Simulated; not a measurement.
Input (wB97X/def2-TZVPD):

Input:
```yaml
crystal:
  periodic: [false, false, false]
  atoms:
    - {symbol: O, position_ang: [0.00257687, 0.12728388, -0.01124291]}
    - {symbol: H, position_ang: [-0.79512540, -0.49488412, 0.02643553]}
    - {symbol: H, position_ang: [0.77451044, -0.52338691, 0.06350776]}
basis:
  gaussian:
    orbitals: def2-TZVPD
hamiltonian:
  xc: {name: wB97X}
total_charge: -1
magnetization: {spin_polarized: true, initial_magnetization: 1}
```

Output:

```
WARN dft: RAYON_NUM_THREADS=1 ignored (pool sized by the plan → 1); use --threads N
Functional definition: wB97X
integrals: 0.01 GiB planned
286 factors; their error is unknown
integrals: 0.04 GiB planned
124 factors; integrals over basis functions are off by at most 1.5e-5 eV
mean field: 0.16 GiB planned
mean field evaluation 1: about -2075.6940 eV, gradient 2.7e1 eV
mean field evaluation 2: about -2075.2217 eV, gradient 3.3e1 eV
mean field evaluation 4: about -2078.3854 eV, gradient 6.8e-1 eV
mean field evaluation 8: about -2078.4060 eV, gradient 3.3e-2 eV
mean field evaluation 16: about -2078.3977 eV, gradient 3.4e-4 eV
integrals: 0.05 GiB planned
a density is far from that of the atoms, so the factors are made again for it
422 factors; integrals over basis functions are off by at most 1.3e-3 eV
129 factors; integrals over basis functions are off by at most 1.5e-5 eV
mean field: 0.17 GiB planned
mean field -2078.39761433 eV, -76.3797035380 hartree, gradient 1.9e-5 eV, S^2 0.751185; 0 other end points of the search recorded, 0 dependent functions left out
reference -2078.39761269 eV, -76.3797034778 hartree; 6, 5 occupied and 52, 53 virtual orbitals, 422 factors
Total energy: -2078.39761269 eV, -76.3797034778 hartree
```
